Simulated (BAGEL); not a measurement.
**C2H5Al (SMILES C=[CH][AlH2]): a chain of runs**

Aim: the energy (HF/cc-pVDZ), then a single-point energy (NEVPT2(2,2)/cc-pVDZ), then the energy (CASPT2(2,2)/cc-pVDZ) of C2H5Al. 

The results are computed with BAGEL 1.2.2.

2 further runs of the same task are left out: 2 set aside as unsound or not needed.

## 1. Starting point

C2H5Al: 8 atoms, total charge 0, spin state singlet. As SMILES, `C=[CH][AlH2]`. The C2–H6 distance was set to 2.071 Å, away from the relaxed value. At this shape a bond of the SMILES string is far longer than usual.

Bond lengths: C1–C2 1.337 Å, C2–Al3 1.938 Å, C1–H4 1.089 Å, C1–H5 1.089 Å, Al3–H7 1.588 Å, Al3–H8 1.588 Å. Angles: C1–C2–Al3 119.6°, C2–C1–H4 121.7°, C2–C1–H5 123.0°, C2–Al3–H7 122.1°, C2–Al3–H8 116.8°, H4–C1–H5 115.3°, H7–Al3–H8 121.2°.

## 2. The energy at HF/cc-pVDZ (density fitting with svp-jkfit) (run 1)

Contents of job.json:

```json
{ "bagel" : [

{
  "title" : "molecule",
  "basis" : "cc-pvdz.json",
  "df_basis" : "svp-jkfit",
  "angstrom" : "true",
  "geometry" : [
    { "atom" : "C", "xyz" : [      -1.512833,       0.023622,      -0.640136 ] },
    { "atom" : "C", "xyz" : [      -0.283933,      -0.154578,      -0.145036 ] },
    { "atom" : "Al", "xyz" : [       0.447867,      -1.944878,      -0.021136 ] },
    { "atom" : "H", "xyz" : [      -2.119833,      -0.814178,      -0.978636 ] },
    { "atom" : "H", "xyz" : [      -1.977933,       1.003722,      -0.735036 ] },
    { "atom" : "H", "xyz" : [       0.735600,       1.546100,       0.452700 ] },
    { "atom" : "H", "xyz" : [       1.901067,      -2.223478,       0.554564 ] },
    { "atom" : "H", "xyz" : [      -0.478533,      -3.132578,      -0.525036 ] }
  ]
},

{
  "title" : "hf"
},

{
  "title" : "print",
  "file" : "orbitals.molden",
  "orbitals" : "true"
}

]}
```

The basis set cc-pVDZ is read from a file made from the Basis Set Exchange's data (not shown).

Command:

```bash
BAGEL_NUM_THREADS=1 BAGEL job.json > job.out
```

Log:

```text
* using 1 threads per process

  ===============================================================
  ===============================================================

  *** Geometry ***

  { "atom" : "C", "xyz" : [     -2.858840,      0.044639,     -1.209682 ] },
  { "atom" : "C", "xyz" : [     -0.536556,     -0.292110,     -0.274078 ] },
  { "atom" : "Al", "xyz" : [      0.846346,     -3.675287,     -0.039941 ] },
  { "atom" : "H", "xyz" : [     -4.005904,     -1.538573,     -1.849354 ] },
  { "atom" : "H", "xyz" : [     -3.737752,      1.896760,     -1.389017 ] },
  { "atom" : "H", "xyz" : [      1.390083,      2.921706,      0.855479 ] },
  { "atom" : "H", "xyz" : [      3.592496,     -4.201764,      1.047974 ] },
  { "atom" : "H", "xyz" : [     -0.904296,     -5.919714,     -0.992174 ] },

  Number of auxiliary basis functions:      368

  Since a DF basis is specified, we compute 2- and 3-index integrals:
    o Being stored without compression. Storage requirement is 0.015 GB

  Number of basis functions:       71
  Number of electrons      :       30

    * METHOD: MOLECULE                             0.13

  *** RHF ***

  === Nuclear Repulsion ===
    81.5203370390

      * DIIS with orbital gradients will be used.

  === RHF iteration (cc-pvdz.json) ===
      0       -320.26258829          0.01420851           0.02
      1       -320.34692766          0.00744186           0.02
      2       -320.36837702          0.00187030           0.02
      3       -320.37060175          0.00058629           0.02
      4       -320.37079037          0.00024137           0.02
      5       -320.37084093          0.00006021           0.02
      6       -320.37084456          0.00001624           0.02
      7       -320.37084481          0.00000504           0.02
      8       -320.37084484          0.00000097           0.02
      9       -320.37084484          0.00000038           0.02
     10       -320.37084484          0.00000019           0.02
     11       -320.37084484          0.00000006           0.02
     12       -320.37084484          0.00000002           0.02
     13       -320.37084484          0.00000001           0.02
    * SCF iteration converged.

    * Permanent dipole moment:
           (    0.642966,     0.395421,     0.308896) a.u.

    * METHOD: HF                                   0.39

    * METHOD: PRINT                                0.01

  ===============================================================
```

It took 0.75 s on 1 thread of Arm Neoverse V2, shared host; peak memory 0.18 GiB.

## 3. The energy at NEVPT2(2,2)/cc-pVDZ (density fitting with svp-jkfit) (run 2)

Contents of calc.json:

```json
{ "bagel": [

{
  "title": "molecule",
  "basis": "cc-pvdz.json",
  "df_basis": "svp-jkfit",
  "angstrom": true,
  "geometry": [
    { "atom": "C", "xyz": [   -1.512833,    0.023622,   -0.640136 ] },
    { "atom": "C", "xyz": [   -0.283933,   -0.154578,   -0.145036 ] },
    { "atom": "Al", "xyz": [    0.447867,   -1.944878,   -0.021136 ] },
    { "atom": "H", "xyz": [   -2.119833,   -0.814178,   -0.978636 ] },
    { "atom": "H", "xyz": [   -1.977933,    1.003722,   -0.735036 ] },
    { "atom": "H", "xyz": [    0.735600,    1.546100,    0.452700 ] },
    { "atom": "H", "xyz": [    1.901067,   -2.223478,    0.554564 ] },
    { "atom": "H", "xyz": [   -0.478533,   -3.132578,   -0.525036 ] }
  ]
},
{
  "title": "hf"
},
{
  "title": "nevpt2",
  "nstate": 1,
  "nact": 2,
  "nclosed": 14,
  "active": [15, 17],
  "maxiter": 200,
  "natocc": true,
  "ncore": 7
},
{
  "title": "print",
  "file": "orbitals.molden",
  "orbitals": true
}

]}
```

The basis set cc-pVDZ is read from a file made from the Basis Set Exchange's data (not shown).

Command:

```bash
BAGEL_NUM_THREADS=1 BAGEL calc.json > calc.out
```

Log:

```text
* using 1 threads per process

  ===============================================================
  ===============================================================

  *** Geometry ***

  { "atom" : "C", "xyz" : [     -2.858840,      0.044639,     -1.209682 ] },
  { "atom" : "C", "xyz" : [     -0.536556,     -0.292110,     -0.274078 ] },
  { "atom" : "Al", "xyz" : [      0.846346,     -3.675287,     -0.039941 ] },
  { "atom" : "H", "xyz" : [     -4.005904,     -1.538573,     -1.849354 ] },
  { "atom" : "H", "xyz" : [     -3.737752,      1.896760,     -1.389017 ] },
  { "atom" : "H", "xyz" : [      1.390083,      2.921706,      0.855479 ] },
  { "atom" : "H", "xyz" : [      3.592496,     -4.201764,      1.047974 ] },
  { "atom" : "H", "xyz" : [     -0.904296,     -5.919714,     -0.992174 ] },

  Number of auxiliary basis functions:      368

  Since a DF basis is specified, we compute 2- and 3-index integrals:
    o Being stored without compression. Storage requirement is 0.015 GB

  Number of basis functions:       71
  Number of electrons      :       30

    * METHOD: MOLECULE                             0.14

  *** RHF ***

  === Nuclear Repulsion ===
    81.5203370390

      * DIIS with orbital gradients will be used.

  === RHF iteration (cc-pvdz.json) ===
      0       -320.26258829          0.01420851           0.03
      1       -320.34692766          0.00744186           0.02
      2       -320.36837702          0.00187030           0.02
      3       -320.37060175          0.00058629           0.02
      4       -320.37079037          0.00024137           0.02
      5       -320.37084093          0.00006021           0.02
      6       -320.37084456          0.00001624           0.02
      7       -320.37084481          0.00000504           0.02
      8       -320.37084484          0.00000097           0.02
      9       -320.37084484          0.00000038           0.02
     10       -320.37084484          0.00000019           0.02
     11       -320.37084484          0.00000006           0.02
     12       -320.37084484          0.00000002           0.02
     13       -320.37084484          0.00000001           0.02
    * SCF iteration converged.

    * Permanent dipole moment:
           (    0.642966,     0.395421,     0.308896) a.u.

    * METHOD: HF                                   0.41

    * freezing 7 orbitals
  ---------------------------
      CASSCF calculation
  ---------------------------

    ==== Active orbitals : =====
         Orbital 15
         Orbital 17
    ============================

    * nstate   :      1
    * nclosed  :     14
    * nact     :      2
    * nvirt    :     55
  === CASSCF iteration (cc-pvdz.json) ===

    * Using the second-order algorithm

      0  0      -320.39898804     4.14e-03      0.01

      1  0      -320.42407319     2.03e-03      0.15

      2  0      -320.42725434     6.63e-04      0.17

      3  0      -320.42739558     1.96e-04      0.16

      4  0      -320.42740425     5.50e-05      0.17

      5  0      -320.42740488     1.54e-05      0.16

      6  0      -320.42740493     4.32e-06      0.16

      7  0      -320.42740493     1.21e-06      0.15

      8  0      -320.42740493     3.37e-07      0.15

      9  0      -320.42740493     9.39e-08      0.15

     10  0      -320.42740493     2.62e-08      0.14

     11  0      -320.42740493     7.30e-09      0.12

    * Second-order optimization converged. *

     guess   0:   closed 1.                   open ..

  === FCI iteration ===

      0  0      -320.36551885     8.41e-02      0.00
      1  0      -320.42678583     7.97e-03      0.00
      2  0 *    -320.42740493     2.32e-16      0.00

     * ci vector, state   0, <S^2> = 0.0000
       2.     0.9382880479
       .2    -0.3458547949

  === DF-NEVPT2 calculation ===

    * 3-index integral transformation done
    * assembly done

      NEVPT2 correlation energy:   -0.3107804088      0.07

          (+0)     -0.2568908176
          (+0)'    -0.0127686845
          (+1)     -0.0103336376
          (+1)'    -0.0000000000
          (+2)     -0.0003803673
          (-1)     -0.0276035630
          (-1)'     0.0000000000
          (-2)     -0.0028033388

      NEVPT2 total energy:       -320.7381853437

    * METHOD: NEVPT2                               1.87

    * METHOD: PRINT                                0.01

  ===============================================================
```

Wall time 2.6 s (1 thread of Arm Neoverse V2, shared host); peak memory 0.18 GiB.

## 4. A single-point energy at CASPT2(2,2)/cc-pVDZ (density fitting with svp-jkfit) (run 3)

Changes to job.json since step 2:

```diff
@@ -6,3 +6,3 @@
   "df_basis" : "svp-jkfit",
-  "angstrom" : "true",
+  "angstrom" : true,
   "geometry" : [
@@ -24,5 +24,26 @@
 {
+  "title" : "casscf",
+  "nstate" : 1,
+  "nact" : 2,
+  "nclosed" : 14,
+  "active" : [15, 17],
+  "maxiter" : 200,
+  "natocc" : true
+},
+
+{
   "title" : "print",
   "file" : "orbitals.molden",
-  "orbitals" : "true"
+  "orbitals" : true
+},
+
+{
+  "title" : "smith",
+  "method" : "caspt2",
+  "ms" : true,
+  "xms" : true,
+  "sssr" : true,
+  "shift" : 0.2,
+  "shift_imag" : true,
+  "ncore" : 7
 }
```

The basis set cc-pVDZ is read from a file made from the Basis Set Exchange's data (not shown).

Command:

```bash
BAGEL_NUM_THREADS=1 BAGEL job.json > job.out
```

Log:

```text
* using 1 threads per process

  ===============================================================
  ===============================================================

  *** Geometry ***

  { "atom" : "C", "xyz" : [     -2.858840,      0.044639,     -1.209682 ] },
  { "atom" : "C", "xyz" : [     -0.536556,     -0.292110,     -0.274078 ] },
  { "atom" : "Al", "xyz" : [      0.846346,     -3.675287,     -0.039941 ] },
  { "atom" : "H", "xyz" : [     -4.005904,     -1.538573,     -1.849354 ] },
  { "atom" : "H", "xyz" : [     -3.737752,      1.896760,     -1.389017 ] },
  { "atom" : "H", "xyz" : [      1.390083,      2.921706,      0.855479 ] },
  { "atom" : "H", "xyz" : [      3.592496,     -4.201764,      1.047974 ] },
  { "atom" : "H", "xyz" : [     -0.904296,     -5.919714,     -0.992174 ] },

  Number of auxiliary basis functions:      368

  Since a DF basis is specified, we compute 2- and 3-index integrals:
    o Being stored without compression. Storage requirement is 0.015 GB

  Number of basis functions:       71
  Number of electrons      :       30

    * METHOD: MOLECULE                             0.10

  *** RHF ***

  === Nuclear Repulsion ===
    81.5203370390

      * DIIS with orbital gradients will be used.

  === RHF iteration (cc-pvdz.json) ===
      0       -320.26258829          0.01420851           0.02
      1       -320.34692766          0.00744186           0.02
      2       -320.36837702          0.00187030           0.03
      3       -320.37060175          0.00058629           0.03
      4       -320.37079037          0.00024137           0.02
      5       -320.37084093          0.00006021           0.02
      6       -320.37084456          0.00001624           0.02
      7       -320.37084481          0.00000504           0.02
      8       -320.37084484          0.00000097           0.02
      9       -320.37084484          0.00000038           0.02
     10       -320.37084484          0.00000019           0.02
     11       -320.37084484          0.00000006           0.02
     12       -320.37084484          0.00000002           0.02
     13       -320.37084484          0.00000001           0.02
    * SCF iteration converged.

    * Permanent dipole moment:
           (    0.642966,     0.395421,     0.308896) a.u.

    * METHOD: HF                                   0.41

  ---------------------------
      CASSCF calculation
  ---------------------------

    ==== Active orbitals : =====
         Orbital 15
         Orbital 17
    ============================

    * nstate   :      1
    * nclosed  :     14
    * nact     :      2
    * nvirt    :     55
  === CASSCF iteration (cc-pvdz.json) ===

    * Using the second-order algorithm

      0  0      -320.39898804     4.14e-03      0.01

      1  0      -320.42407319     2.03e-03      0.16

      2  0      -320.42725434     6.63e-04      0.17

      3  0      -320.42739558     1.96e-04      0.17

      4  0      -320.42740425     5.50e-05      0.15

      5  0      -320.42740488     1.54e-05      0.15

      6  0      -320.42740493     4.32e-06      0.17

      7  0      -320.42740493     1.21e-06      0.16

      8  0      -320.42740493     3.37e-07      0.15

      9  0      -320.42740493     9.39e-08      0.15

     10  0      -320.42740493     2.62e-08      0.13

     11  0      -320.42740493     7.30e-09      0.13

    * Second-order optimization converged. *

     guess   0:   closed 1.                   open ..

  === FCI iteration ===

      0  0      -320.36551885     8.41e-02      0.00
      1  0      -320.42678583     7.97e-03      0.00
      2  0 *    -320.42740493     2.32e-16      0.00

     * ci vector, state   0, <S^2> = 0.0000
       2.     0.9382880479
       .2    -0.3458547949

    * METHOD: CASSCF                               1.76

    * METHOD: PRINT                                0.01

  === SMITH program ===

    * freezing 7 orbitals

    * Approximate memory requirement for SMITH calulation per MPI process:
      o Storage requirement for T-amplitude, lambda, and residual is 0.01 GB
      o Storage requirement for MO integrals is 0.00 GB
    * Calculating and saving rdm4f

    * Zeroth order energy : state  0       -0.5625169051

    * CASPT2 iteration is performed using orthogonal basis

      -------------------------------------------  CASPT2 iteration  ---------------------------------------------------
       #      aibj      arbs      arbi      airj      risj      airs      arst      rist         Etot      error   time
      ------------------------------------------------------------------------------------------------------------------

       0  -0.25532  -0.00353  -0.02916  -0.01122  -0.00058  -0.01222  -0.00000  -0.00000   -0.3120361  0.0010559   0.05
       1  -0.25539  -0.00354  -0.02922  -0.01130  -0.00060  -0.01237  -0.00000  -0.00000   -0.3124326  0.0001455   0.06
       2  -0.25539  -0.00354  -0.02922  -0.01130  -0.00060  -0.01238  -0.00000  -0.00000   -0.3124410  0.0000251   0.03
       3  -0.25539  -0.00354  -0.02922  -0.01130  -0.00061  -0.01238   0.00000  -0.00000   -0.3124413  0.0000042   0.04
       4  -0.25539  -0.00354  -0.02922  -0.01130  -0.00061  -0.01238   0.00000  -0.00000   -0.3124413  0.0000007   0.06

      ------------------------------------------------------------------------------------------------------------------

    * CASPT2 energy : state  0     -320.7425370189
        w/o shift correction       -320.7398462144
        reference weight              0.8834900560

    * METHOD: SMITH                                0.38

  ===============================================================
```

It took 2.8 s on 1 thread of Arm Neoverse V2, shared host; peak memory 0.18 GiB.

## 5. Results

| quantity | value |
| --- | --- |
| run 1, HF/cc-pVDZ: total energy | -320.37084 Eh |
| run 1, HF/cc-pVDZ: dipole moment | 2.07 D |
| run 1, HF/cc-pVDZ: HOMO energy | -9.29 eV |
| run 1, HF/cc-pVDZ: LUMO energy | 1.01 eV |
| run 1, HF/cc-pVDZ: HOMO–LUMO gap | 10.31 eV |
| run 2, NEVPT2(2,2)/cc-pVDZ: total energy | -320.73819 Eh |
| run 3, CASPT2(2,2)/cc-pVDZ: total energy | -320.74254 Eh |

What this shows: One bond (run 1, HF/cc-pVDZ) is far stretched, which a spin-restricted single reference describes badly; a broken-symmetry solution may lie lower.
